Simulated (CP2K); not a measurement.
**PM3 run of C4H8O (cyclopropyl methyl ether)**

What is the vertical ionisation energy of C4H8O (cyclopropyl methyl ether) at PM3? 

The results are computed with CP2K 2026.2.

2 further runs of the same task are left out: 2 set aside as unsound or not needed.

### 1 The molecule

C4H8O has 13 atoms, charge 0, and is taken as a singlet. SMILES: `COC1CC1`. The shape is that of a GFN2-xTB optimisation. This is one conformer, not always the lowest.

Bond lengths: C1–O2 1.408 Å, O2–C3 1.393 Å, C3–C4 1.504 Å, C3–C5 1.493 Å, C4–C5 1.502 Å, C1–H6 1.097 Å, C1–H7 1.096 Å, C1–H8 1.088 Å, C3–H9 1.090 Å, C4–H10 1.079 Å, C4–H11 1.079 Å, C5–H12 1.078 Å, C5–H13 1.079 Å. Some angles: C1–O2–C3 113.1°, O2–C3–C4 119.6°, O2–C3–C5 117.4°, C4–C3–C5 60.2°, C3–C4–C5 59.6°, C3–C5–C4 60.3°, O2–C1–H6 111.1°, O2–C1–H7 111.5°, O2–C1–H8 106.5°, O2–C3–H9 113.4°.

### 2 Energy and gradient at PM3

File molecule.xyz:

```xyz
13

C     -1.954630    -0.295140     0.105480
O     -0.715200    -0.612290     0.693260
C      0.277770     0.323290     0.411980
C      1.050410     0.223810    -0.873990
C      1.693430    -0.149570     0.430660
H     -2.335340     0.663700     0.479630
H     -1.878720    -0.240950    -0.986760
H     -2.641990    -1.091170     0.384070
H      0.053960     1.320060     0.792430
H      1.356830     1.134710    -1.364850
H      0.795070    -0.579850    -1.547660
H      1.852920    -1.197650     0.626740
H      2.445490     0.501040     0.849020
```

File run.inp:

```
&GLOBAL
 PROJECT run
 RUN_TYPE ENERGY_FORCE
 PRINT_LEVEL MEDIUM
&END GLOBAL
&FORCE_EVAL
 METHOD QUICKSTEP
 &DFT
  &QS
   METHOD PM3
   EPS_DEFAULT 1.0E-10
   &SE
    &COULOMB
     CUTOFF [angstrom] 50
     RC_RANGE [angstrom] 0
    &END COULOMB
    &EXCHANGE
     CUTOFF [angstrom] 50
     RC_RANGE [angstrom] 0
    &END EXCHANGE
   &END SE
  &END QS
  &POISSON
   PERIODIC NONE
   POISSON_SOLVER ANALYTIC
  &END POISSON
  &SCF
   SCF_GUESS ATOMIC
   EPS_SCF 1.0E-06
   MAX_SCF 100
   ADDED_MOS 8
   &DIAGONALIZATION
    ALGORITHM STANDARD
   &END DIAGONALIZATION
   &MIXING
    METHOD DIRECT_P_MIXING
    ALPHA 0.4
   &END MIXING
  &END SCF
  &PRINT
   &MOMENTS
    PERIODIC F
    REFERENCE COM
    MAX_MOMENT 1
   &END MOMENTS
   &MO ON
    ENERGIES T
    OCCUPATION_NUMBERS T
    NDIGITS 6
    &EACH
     QS_SCF 0
    &END EACH
    ADD_LAST NUMERIC
   &END MO
   &HIRSHFELD OFF
   &END HIRSHFELD
  &END PRINT
 &END DFT
 &SUBSYS
  &CELL
   ABC 17.1 14.5 14.4
   PERIODIC NONE
  &END CELL
  &TOPOLOGY
   COORD_FILE_NAME molecule.xyz
   COORD_FILE_FORMAT XYZ
   &CENTER_COORDINATES
   &END CENTER_COORDINATES
  &END TOPOLOGY
 &END SUBSYS
 &PRINT
  &FORCES ON
  &END FORCES
 &END PRINT
&END FORCE_EVAL
```

The run is started by

```bash
OMP_NUM_THREADS=1 cp2k.psmp run.inp > run.out
```

The log of the run:

```text
CP2K| version string:                                       CP2K version 2026.2
[...]
 GLOBAL| Method name                                                        CP2K
[...]
 GLOBAL| Run type                                                   ENERGY_FORCE
[...]
                             - Atoms:                                         13
[...]
                             - Spherical basis functions:                     28
[...]
 Number of electrons:                                                         30
[...]
     1 P_Mix/Diag. 0.40E+00    0.0     0.82121566       -24.0112132595 -2.40E+01
[...]
    17 DIIS/Diag.  0.10E-06    0.0     0.00000021       -32.7048973391 -8.17E-13
  *** SCF run converged in    17 steps ***
  Core-core repulsion energy [eV]:                           2405.19175731765336
  Core Hamiltonian energy [eV]:                             -1365.04733420582625
  Two-electron integral energy [eV]:                        -3860.17987718915583
  Electronic energy [eV]:                                   -3295.13727280040439
  Total energy [eV]:                                         -889.94551548275103
  Atomic reference energy [eV]:                               889.14798076569821
  Heat of formation [kcal/mol]:                               -18.39158894735968
[...]
 SE_DIPOLE| Moment [Debye]          0.25282952      -0.94779203       0.70629850
 SE_DIPOLE| Derivative [a.u.]       0.00000000       0.00000000       0.00000000
 ENERGY| Total FORCE_EVAL ( QS ) energy [hartree]            -32.704897339071870
 FORCES| Atomic forces [hartree/bohr]
 FORCES|   Atom     x               y               z               |f|
 FORCES|      1  1.04632915E-03  7.86321624E-03 -3.08469122E-03   8.51118642E-03
 FORCES|      2 -8.01608322E-03 -1.15618333E-02  5.23558458E-03   1.50114931E-02
 FORCES|      3 -2.95498599E-03  1.19780063E-02 -3.65100301E-03   1.28660172E-02
 FORCES|      4  1.80127723E-03 -3.45539995E-03  9.23493814E-03   1.00233962E-02
 FORCES|      5 -6.92357752E-03 -1.86361932E-03 -5.32317966E-03   8.93001928E-03
 FORCES|      6 -7.14657193E-04 -1.08168467E-05  1.09174721E-04   7.23029064E-04
 FORCES|      7 -1.93360846E-05 -4.65200301E-04 -8.02962012E-04   9.28188126E-04
 FORCES|      8  1.61915557E-03 -4.08022610E-03  2.94503320E-03   5.28612621E-03
 FORCES|      9 -5.71027891E-03  8.36057286E-03  6.23517831E-03   1.18904967E-02
 FORCES|     10  2.24794878E-03  6.31692932E-03 -8.78394533E-03   1.10505459E-02
 FORCES|     11 -7.28503514E-04 -4.79697193E-03 -1.21397449E-02   1.30734488E-02
 FORCES|     12  8.82405975E-03 -1.08331226E-02  4.18634057E-03   1.45858158E-02
 FORCES|     13  9.52865196E-03  2.54846567E-03  5.83927659E-03   1.14624184E-02
[...]
```

It took 0.24 s on 1 thread of Arm Neoverse V2, shared host.

### 3 The doublet cation at the same level

molecule.xyz is that of step 2.

File mol.inp:

```
&GLOBAL
  PROJECT_NAME mol
  RUN_TYPE ENERGY_FORCE
  PRINT_LEVEL MEDIUM
&END GLOBAL

&FORCE_EVAL
  METHOD QUICKSTEP
  &DFT
    CHARGE 1
    MULTIPLICITY 2
    UKS T
    &QS
      METHOD PM3
      EPS_DEFAULT 1.0E-10
      &SE
        &COULOMB
          CUTOFF [angstrom] 50
          RC_RANGE [angstrom] 0
        &END COULOMB
        &EXCHANGE
          CUTOFF [angstrom] 50
          RC_RANGE [angstrom] 0
        &END EXCHANGE
      &END SE
    &END QS
    ! cluster boundary conditions
    &POISSON
      PERIODIC NONE
      POISSON_SOLVER ANALYTIC
    &END POISSON
    &SCF
      SCF_GUESS ATOMIC
      EPS_SCF 1.0E-06
      MAX_SCF 150
      ADDED_MOS 8
      &DIAGONALIZATION
        ALGORITHM STANDARD
      &END DIAGONALIZATION
      &MIXING
        METHOD DIRECT_P_MIXING
        ALPHA 0.4
      &END MIXING
    &END SCF
    ! extra output
    &PRINT
      &MOMENTS
        PERIODIC F
        REFERENCE COM
        MAX_MOMENT 1
      &END MOMENTS
      &MO ON
        ENERGIES T
        OCCUPATION_NUMBERS T
        NDIGITS 6
        &EACH
          QS_SCF 0
        &END EACH
        ADD_LAST NUMERIC
      &END MO
      &HIRSHFELD OFF
      &END HIRSHFELD
    &END PRINT
  &END DFT
  &SUBSYS
    ! vacuum box
    &CELL
      ABC 17.1 14.5 14.4
      PERIODIC NONE
    &END CELL
    &TOPOLOGY
      COORD_FILE_NAME molecule.xyz
      COORD_FILE_FORMAT XYZ
      &CENTER_COORDINATES
      &END CENTER_COORDINATES
    &END TOPOLOGY
  &END SUBSYS
  &PRINT
    &FORCES ON
    &END FORCES
  &END PRINT
&END FORCE_EVAL
```

The run is started by

```bash
OMP_NUM_THREADS=1 cp2k.psmp -i mol.inp -o mol.out
```

The log of the run:

```text
CP2K| version string:                                       CP2K version 2026.2
[...]
 GLOBAL| Method name                                                        CP2K
[...]
 GLOBAL| Run type                                                   ENERGY_FORCE
[...]
                             - Atoms:                                         13
[...]
                             - Spherical basis functions:                     28
[...]
 Number of electrons:                                                         15
[...]
     1 P_Mix/Diag. 0.40E+00    0.0     0.40867409       -23.5893740095 -2.36E+01
[...]
    19 DIIS/Diag.  0.31E-06    0.0     0.00000093       -32.3357897085 -6.42E-11
  *** SCF run converged in    19 steps ***
  Core-core repulsion energy [eV]:                           2405.19175731765336
  Core Hamiltonian energy [eV]:                             -1326.79252508733998
  Two-electron integral energy [eV]:                        -3916.60163658881584
  Electronic energy [eV]:                                   -3285.09334338174767
  Total energy [eV]:                                         -879.90158606409466
  Atomic reference energy [eV]:                               889.14798076569821
  Heat of formation [kcal/mol]:                               213.22694418287699
[...]
 SE_DIPOLE| Moment [Debye]          2.33821316      -0.75274737       0.44442457
 SE_DIPOLE| Derivative [a.u.]       0.00000000       0.00000000       0.00000000
 ENERGY| Total FORCE_EVAL ( QS ) energy [hartree]            -32.335789708550323
 FORCES| Atomic forces [hartree/bohr]
 FORCES|   Atom     x               y               z               |f|
 FORCES|      1  7.99920973E-03 -6.84305525E-03  1.64821069E-02   1.95569581E-02
 FORCES|      2 -6.46486543E-03  2.00003391E-02 -2.14575287E-02   3.00372034E-02
 FORCES|      3 -2.06495146E-02 -1.03950045E-02  2.62365465E-02   3.49687710E-02
 FORCES|      4  2.03686182E-02 -9.07685739E-03 -4.42151952E-03   2.27336706E-02
 FORCES|      5 -8.20821665E-03 -2.55748429E-03 -8.96341002E-03   1.24200751E-02
 FORCES|      6 -9.08718515E-04  5.23386630E-03  4.77281931E-04   5.33356577E-03
 FORCES|      7  3.57515585E-03  1.46233226E-03 -5.77085938E-03   6.94427628E-03
 FORCES|      8 -1.80108363E-03 -7.06809136E-03  3.98199203E-03   8.31011903E-03
 FORCES|      9 -1.11689865E-02  1.36674345E-02  4.91945221E-03   1.83233740E-02
 FORCES|     10  2.86257314E-04  9.98962028E-03 -9.81410046E-03   1.40068206E-02
 FORCES|     11 -3.39701603E-03 -5.91722190E-03 -1.40448507E-02   1.56144505E-02
 FORCES|     12  9.58797093E-03 -1.32400273E-02  4.73425443E-03   1.70188329E-02
 FORCES|     13  1.07811894E-02  4.74414944E-03  7.64063486E-03   1.40399537E-02
[...]
```

Wall time 0.26 s (1 thread of Arm Neoverse V2, shared host).

### 4 Results

At PM3:

```
                                                 quantity           value
                              singlet C4H8O: total energy    -32.70490 Eh
                             singlet C4H8O: dipole moment          1.21 D
                               singlet C4H8O: HOMO energy       -10.55 eV
                               singlet C4H8O: LUMO energy         2.59 eV
                             singlet C4H8O: HOMO–LUMO gap        13.14 eV
 singlet C4H8O: heat of formation at this unrelaxed shape  -18.4 kcal/mol
                  singlet C4H8O: largest force on an atom      0.772 eV/Å
                             doublet cation: total energy    -32.33579 Eh
       doublet cation: HOMO energy (highest over α and β)       -17.47 eV
        doublet cation: LUMO energy (lowest over α and β)        -9.46 eV
doublet cation: heat of formation at this unrelaxed shape  213.2 kcal/mol
                 doublet cation: largest force on an atom      1.798 eV/Å
       vertical ionisation energy (to the doublet cation)       10.044 eV
```

The vertical ionisation energy comes to 10.04 eV (969 kJ/mol). The largest force (singlet C4H8O) is 0.77 eV/Å: the shape isn't a stationary point for this species at this level.
